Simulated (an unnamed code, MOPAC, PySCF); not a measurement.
Pair of molecules: H2O (SMILES O) (first 3 atoms) with CH4O (SMILES CO); geometry from B3LYP-D3(BJ)/def2-TZVP, rigid monomers moved along the line of their centres of mass till O1···H9 is 2.68 Å.
(charge 0, multiplicity 1):
```xyz
9

O      0.14488    -0.00836    -0.15267
H     -0.32317    -0.70631    -0.62398
H     -0.14575     0.81884    -0.55223
C      0.64143    -0.28735     4.20625
O     -0.52482    -0.09921     3.42799
H      1.14343    -1.23679     3.98220
H      0.33768    -0.30301     5.25338
H      1.36689     0.52483     4.07329
H     -0.27154    -0.08473     2.49247
```

Monomers are frozen at their geometry in the pair; levels with a basis set take the counterpoise correction. Rows marked so take none.

Correlated levels freeze the cores. CBS(a, b) extrapolates the correlation energy as X⁻³ and adds the Hartree–Fock energy of set b. Rows in 3-21G, 6-31G*, STO-3G carry no dispersion term and start afresh at each structure (6-31G* with six Cartesian d functions). The state reached by AM1, PM3, PM6 isn't checked.

Programs: the unnamed code with Gaussian orbitals; MOPAC for AM1, PM3, PM6 (differences of heats of formation); PySCF for 3-21G rows, 6-31G* rows, STO-3G rows, the dispersion terms.

Other levels give for the interaction energy: PBE/def2-TZVPPD -2.86; B3LYP/def2-TZVPPD -2.58; B3LYP-D3(BJ)/def2-TZVPPD -2.98; wB97M-V/def2-TZVPPD -2.95; MP2/CBS(aug-cc-pVDZ, aug-cc-pVTZ) + ΔCCSD(T)/aug-cc-pVDZ -2.94 kcal/mol.

### Question
What do these common cheap choices give for the same quantity: AM1, PM3, PM6, HF/STO-3G (no counterpoise), HF/3-21G (no counterpoise), HF/6-31G* (no counterpoise), B3LYP/6-31G*, B3LYP/6-31G* (no counterpoise)?

### Answer
AM1 -1.69; PM3 -1.36; PM6 -1.88; HF/STO-3G (no counterpoise) -1.89; HF/3-21G (no counterpoise) -5.28; HF/6-31G* (no counterpoise) -3.79; B3LYP/6-31G* -3.23; B3LYP/6-31G* (no counterpoise) -4.32 kcal/mol. They span -5.28 to -1.36 kcal/mol.
